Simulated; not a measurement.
# Nudged elastic band run: BH₃N

Input:

```yaml
crystal:
  periodic: [false, false, false]
  atoms:
    - { symbol: B, position_ang: [-0.309547, -0.370974, -0.091865] }
    - { symbol: "N", position_ang: [0.522008, 0.6629, -0.021302] }
    - { symbol: H, position_ang: [-0.362638, -1.138376, 0.842686] }
    - { symbol: H, position_ang: [-1.00154, -0.554222, -1.059247] }
    - { symbol: H, position_ang: [1.201517, 1.326872, 0.288227] }
magnetization:
  spin_polarized: true
  initial_magnetization: 1
basis:
  gaussian: { orbitals: def2-TZVP }
hamiltonian:
  xc: pbe0
  dispersion: d4
neb:
  order_check: false
  images: 9
  f_tol: 0.03
  max_iterations: 60
  initial_path: linear
  final_atoms:
    - { symbol: B, position_ang: [-0.4118147, -0.78841056, 0.28720077] }
    - { symbol: "N", position_ang: [0.04810519, 0.31722566, -0.38575796] }
    - { symbol: H, position_ang: [-0.05352777, -1.13115582, 1.37480757] }
    - { symbol: H, position_ang: [-0.27592229, 0.57741654, -1.30284392] }
    - { symbol: H, position_ang: [0.74295957, 0.95112419, -0.01490746] }
```

Command:

```bash
$ dft run input.yaml --threads 2 --pin off --max-ram 3072MiB --backend cpu --events-out ev --progress --plain --runs-dir out
```

Output, in part (warnings, iteration lines, the closing report on the highest movable image, with atoms numbered from 0):

```
NEB end point (image 0): max|allowed force component| = 3.666e-3 eV/Å (the criterion of neb.relax_end_points is 1.000e-2)
NEB end point (image 10): max|allowed force component| = 1.120e-2 eV/Å (the criterion of neb.relax_end_points is 1.000e-2)
NEB iter   1: max|band force component| = 3.617e0 eV/Å  barrier→ = 1.9827 eV  barrier← = 2.4096 eV  Δτ_max = 0.1330 Å  (324 SCF iters)
NEB iter   2: max|band force component| = 1.308e0 eV/Å  barrier→ = 1.7185 eV  barrier← = 2.1454 eV  Δτ_max = 0.1893 Å  (301 SCF iters)
NEB iter   3: max|band force component| = 3.357e0 eV/Å  barrier→ = 1.5343 eV  barrier← = 1.9612 eV  Δτ_max = 0.0971 Å  (312 SCF iters)
NEB iter   4: max|band force component| = 2.169e0 eV/Å  barrier→ = 1.5563 eV  barrier← = 1.9831 eV  Δτ_max = 0.0977 Å  (302 SCF iters)
NEB iter   5: max|band force component| = 7.777e-1 eV/Å  barrier→ = 1.5217 eV  barrier← = 1.9486 eV  CI = image 5  Δτ_max = 0.0982 Å  (301 SCF iters)
NEB iter   6: max|band force component| = 7.958e-1 eV/Å  barrier→ = 1.5487 eV  barrier← = 1.9756 eV  CI = image 5  Δτ_max = 0.0502 Å  (298 SCF iters)
NEB iter   7: max|band force component| = 3.692e-1 eV/Å  barrier→ = 1.5483 eV  barrier← = 1.9752 eV  CI = image 5  Δτ_max = 0.0424 Å  (294 SCF iters)
NEB iter   8: max|band force component| = 6.855e-2 eV/Å  barrier→ = 1.5481 eV  barrier← = 1.9750 eV  CI = image 5  Δτ_max = 0.0051 Å  (266 SCF iters)
NEB iter   9: max|band force component| = 2.046e-2 eV/Å  barrier→ = 1.5480 eV  barrier← = 1.9749 eV  CI = image 5  Δτ_max = 0.0000 Å  (512 SCF iters)
Total energy: -2210.10435044 eV, -81.2198368161 hartree
Atom 0 at    -0.266176    -0.563703     0.239416 Å, force    -0.005799    -0.004303    -0.004042 eV/Å
Atom 1 at     0.291257     0.532968    -0.252863 Å, force     0.006231     0.004295     0.003702 eV/Å
Atom 2 at    -0.317587    -1.318046     1.162396 Å, force     0.002918     0.001224     0.003491 eV/Å
Atom 3 at    -0.575145    -0.051702    -0.983145 Å, force     0.000088     0.001818    -0.001942 eV/Å
Atom 4 at     0.917450     1.326683    -0.207305 Å, force    -0.003438    -0.003034    -0.001209 eV/Å
Dipole moment:     0.136306     0.187000    -0.006572 e Å
```

The run converged. Another band between the same ends (9 images) ends at a top of the same energy, where a vibrational analysis finds 1 clearly imaginary mode.

Final band (atoms are numbered from 1 in the order of the input):

```
image  path coordinate (Å)  energy (eV)  B1–H4 (Å)  N2–H4 (Å)
    0                 0.00         0.00       1.20       2.21
    1                 0.27         0.00       1.21       2.20
    2                 0.55         0.01       1.21       2.13
    3                 0.82         0.31       1.23       1.87
    4                 1.09         1.02       1.28       1.57
    5                 1.36         1.55       1.36       1.28
    6                 1.59         1.07       1.51       1.09
    7                 1.83         0.36       1.70       1.02
    8                 2.06        -0.12       1.89       1.00
    9                 2.29        -0.36       2.02       1.01
   10                 2.52        -0.43       2.10       1.01
```

The run took 69 s on 2 threads of AMD EPYC 7R13 Processor (Zen 3), with other jobs on the host, peak memory 0.16 GiB.
